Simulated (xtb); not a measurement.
hydrogen sulfide (H2S), singlet, at a GFN2-xTB geometry. Base run: GFN1-xTB (xtb 6.7.1).

Geometry (Å):
```xyz
3

S     -0.0004    -0.0021     0.1020
H     -0.0371     0.9732    -0.7969
H      0.0427    -0.9397    -0.8358
```
Charge 0, spin multiplicity 1.
All else is at xtb's defaults.
Base energy -4.77021 Eh.

Each row names what was changed in the base input (with any setting that the change needs).

| change | ΔE vs base (eV) | SCF cycles | dipole (D) |
|---|---|---|---|
| base | 0.00 | 6 | 1.61 |
| charge = 1; multiplicity = 4 | 25.86 | 7 | - |
| charge = -1; multiplicity = 2 | 1.06 | 19 | - |
| charge = 0; multiplicity = 3 | 7.16 | 8 | 1.64 |
| charge = 2; multiplicity = 1 | 45.81 | 8 | - |
| charge = 0; multiplicity = 5 | 17.41 | 9 | 0.83 |
| charge = 1; multiplicity = 2 | 16.68 | 6 | - |

All states are at the same geometry, so the differences are vertical. In GFN-xTB differences between charges lack an empirical shift and aren't ionisation energies, and spin states lack spin polarisation.
